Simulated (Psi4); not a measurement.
# OMP2/def2-TZVP (density fitting for correlation) run of C2H3O+ (SMILES CC#[O+])

Aim: the energy change on altering one bond length of C2H3O+ at OMP2/def2-TZVP (density fitting for correlation), from 2 runs. 

Program for the calculation: Psi4 1.11.

1 further run of the same task is left out (it didn't finish).

**1. The system as given**

The species is C2H3O+ (6 atoms), meant as a singlet with charge +1. SMILES: `CC#[O+]`. Geometry: relaxed at PBE0-D4/def2-TZVP.

Bond lengths: C1–C2 1.418 Å, C2–O3 1.111 Å, C1–H4 1.098 Å, C1–H5 1.098 Å, C1–H6 1.098 Å. Angles: C1–C2–O3 180.0°, C2–C1–H4 108.3°, C2–C1–H5 108.3°, C2–C1–H6 108.3°, H4–C1–H5 110.6°, H4–C1–H6 110.6°, H5–C1–H6 110.6°.

**2. The energy at OMP2/def2-TZVP (density fitting for correlation)**

c2h3o.in reads:

```
memory 1600 MB

molecule {
  1 1
  C     -0.321600     0.308400    -0.192600
  C      0.617700    -0.592600     0.370000
  O      1.353900    -1.298000     0.810700
  H     -0.073700     0.447100    -1.253200
  H     -1.324100    -0.126000    -0.083500
  H     -0.252100     1.261200     0.348500
  units angstrom
  symmetry c1
  no_reorient
  no_com
}

set globals {
  basis           def2-TZVP
  puream          true
  e_convergence   1e-09
  d_convergence   1e-08
  scf_type        pk
  num_frozen_docc 3
}

E, wfn = energy('omp2', return_wfn=True)
```

On the command line:

```bash
$ psi4 c2h3o.in c2h3o.out -n 1
```

c2h3o.out:

```text
[...]
  Running in c1 symmetry.
[...]
  Nuclear repulsion =   64.708135160100070
[...]
  Multiplicity = 1
[...]
  Nalpha       = 11
  Nbeta        = 11
[...]
    Number of basis functions: 111
[...]
   @RHF iter   1:  -152.03149349180910   -3.46648e-01   3.72330e-03 ADIIS/DIIS
[...]
   @RHF iter  11:  -152.12279577409998   -3.29692e-12   2.51517e-09 DIIS
[...]
    Orbital Energies [Eh]
    ---------------------
    Doubly Occupied:
       1A    -20.964927     2A    -11.706230     3A    -11.540199
       4A     -1.821271     5A     -1.350248     6A     -1.067540
       7A     -0.960590     8A     -0.954600     9A     -0.954595
      10A     -0.844698    11A     -0.844680
[...]
  @RHF Final Energy:  -152.12279577409998
   => Energetics <=
    Nuclear Repulsion Energy =             64.7081351601000705
    One-Electron Energy =                -327.6427062213532508
    Two-Electron Energy =                 110.8117752871531820
    Total Energy =                       -152.1227957740999841
[...]
 Multipole Moments:
 ------------------------------------------------------------------------------------
     Multipole            Electronic (a.u.)      Nuclear  (a.u.)        Total (a.u.)
 ------------------------------------------------------------------------------------
 L = 1.  Multiply by 2.5417464519 to convert [e a0] to [Debye]
 Dipole X            :        -20.5896325           20.7074299            0.1177974
 Dipole Y            :         19.7418154          -19.8551634           -0.1133480
 Dipole Z            :        -12.3293691           12.4000049            0.0706358
 Magnitude           :                                                    0.1780826
[...]
	Warning: cc_lambda option is changed to TRUE
	For this residual convergence, default PCG convergence is:     1.00e-07
[...]
	DF-MP2 Total Energy (a.u.)         :  -152.64517687975555
[...]
	DF-MP2 Total Energy (a.u.)         :  -152.65454015826100
[...]
	DF-OMP2 Total Energy (a.u.)        :  -152.65454015827814
[...]
```

It took 18 s on 1 thread of AMD EPYC 7B13 (Zen 3), shared host; peak memory 0.48 GiB.

**3. The distorted shape**

job.dat reads:

```
memory 1600 mb

molecule m {
  1 1
  C     -0.332024     0.165496    -0.273756
  C      0.607276    -0.735504     0.288844
  O      1.343476    -1.440904     0.729544
  H     -0.084124     0.304196    -1.334356
  H     -1.334524    -0.268904    -0.164656
  H     -0.252100     1.261200     0.348500
  symmetry c1
}

set basis def2-TZVP
set puream true
set e_convergence 1e-09
set d_convergence 1e-08
set scf_type pk
set num_frozen_docc 3

energy_value = energy('omp2')
```

On the command line:

```bash
$ psi4 -n 1 job.dat job.out
```

job.out:

```text
[...]
  Running in c1 symmetry.
[...]
  Nuclear repulsion =   64.153246239277280
[...]
  Multiplicity = 1
[...]
  Nalpha       = 11
  Nbeta        = 11
[...]
    Number of basis functions: 111
[...]
   @RHF iter   1:  -152.01904451074648   -4.14119e-01   3.63951e-03 DIIS/ADIIS
[...]
   @RHF iter  11:  -152.10790464551664   -1.02034e-11   8.59710e-09 DIIS
[...]
    Orbital Energies [Eh]
    ---------------------
    Doubly Occupied:
       1A    -20.961642     2A    -11.703650     3A    -11.551629
       4A     -1.818481     5A     -1.339435     6A     -1.062991
       7A     -0.955585     8A     -0.952114     9A     -0.942246
      10A     -0.843019    11A     -0.810424
[...]
  @RHF Final Energy:  -152.10790464551664
   => Energetics <=
    Nuclear Repulsion Energy =             64.1532462392772800
    One-Electron Energy =                -326.6398698463024743
    Two-Electron Energy =                 110.3787189615085538
    Total Energy =                       -152.1079046455166406
[...]
 Multipole Moments:
 ------------------------------------------------------------------------------------
     Multipole            Electronic (a.u.)      Nuclear  (a.u.)        Total (a.u.)
 ------------------------------------------------------------------------------------
 L = 1.  Multiply by 2.5417464519 to convert [e a0] to [Debye]
 Dipole X            :          2.1421236           -3.0731292           -0.9310056
 Dipole Y            :         -2.1298151            3.0802009            0.9503858
 Dipole Z            :          1.2462104           -1.7751724           -0.5289620
 Magnitude           :                                                    1.4317141
[...]
	Warning: cc_lambda option is changed to TRUE
	For this residual convergence, default PCG convergence is:     1.00e-07
[...]
	DF-MP2 Total Energy (a.u.)         :  -152.63234360591409
[...]
	DF-MP2 Total Energy (a.u.)         :  -152.64180778065821
[...]
	DF-OMP2 Total Energy (a.u.)        :  -152.64180778066392
[...]
```

Run time: 18 s. Hardware: 1 thread of AMD EPYC 7B13 (Zen 3), shared host; peak memory 0.48 GiB.

**4. Results**

Level: OMP2/def2-TZVP (density fitting for correlation), 3 core orbitals frozen.

| quantity | value |
| --- | --- |
| first shape: total energy | -152.65454 Eh |
| first shape: HOMO energy (Hartree–Fock orbitals) | -22.98 eV |
| first shape: LUMO energy (Hartree–Fock orbitals) | -3.69 eV |
| first shape: HOMO–LUMO gap (Hartree–Fock orbitals) | 19.29 eV |
| first shape: correlation energy (3 core orbitals frozen) | -531.7 mEh |
| distorted shape: total energy | -152.64181 Eh |
| distorted shape: HOMO energy (Hartree–Fock orbitals) | -22.05 eV |
| distorted shape: LUMO energy (Hartree–Fock orbitals) | -3.88 eV |
| distorted shape: HOMO–LUMO gap (Hartree–Fock orbitals) | 18.18 eV |
| distorted shape: correlation energy (3 core orbitals frozen) | -533.9 mEh |
| energy change with the C1–H6 bond stretched from 1.098 to 1.263 Å | 0.346 eV |

With the C1–H6 bond stretched from 1.098 to 1.263 Å the energy rises by 0.35 eV (33.4 kJ/mol). The first shape isn't relaxed at this level, so the change isn't measured from a minimum.
